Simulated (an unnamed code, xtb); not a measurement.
COS2: which of two isomers lies lower

We compare a, `S=C1OS1`, a singlet, with b, `O=C=S=S`, a singlet. Both are isolated molecules in the gas phase, relaxed with PBE0-D4/def2-TZVP.

**Question.** Estimate E(b) − E(a) at the level CCSD(T)/def2-TZVPP.

**Answer.** Calculated at CCSD(T)/def2-TZVPP: E(b) − E(a) = −0.729 eV, so structure b lies lower.

The same difference at several levels:

```csv
level,geometry,E(b) − E(a) (eV),departure from the last row (eV),"job, with rough time for the two"
PBE0-D4/def2-TZVP,PBE0-D4/def2-TZVP,−0.825,−0.096,"optimisation, 19 s"
HF/def2-TZVPP,PBE0-D4/def2-TZVP,−1.140,−0.411,part of the CCSD(T) run
MP2/def2-TZVPP,PBE0-D4/def2-TZVP,−0.716,+0.013,part of the CCSD(T) run
CCSD(T)/def2-TZVPP,PBE0-D4/def2-TZVP,−0.729,,"single point, 35 s"
```

As drawn, b has 1 C=O, 1 S=S in place of 1 C–O, 1 O–S, 1 C–S. Structure a has a 3-membered ring, b no ring.

None of the levels shown reverses the order. The largest departure from CCSD(T)/def2-TZVPP is that of HF/def2-TZVPP, 0.411 eV. Levels run at GFN2-xTB geometries aren't shown.

With harmonic frequencies from PBE0-D4/def2-TZVP (ideal gas, rigid rotor, one conformer each, 298.15 K, 1 atm): on the last row, ΔE + ΔZPE = −0.726, ΔH = −0.712, ΔG = −0.751 eV.

The T1 diagnostic of structure b is large, so the coupled-cluster value is less sure. The correlated steps freeze 12 core orbitals. Programs: unnamed code; the last row on 2 threads of Arm Neoverse V2 on a shared host.
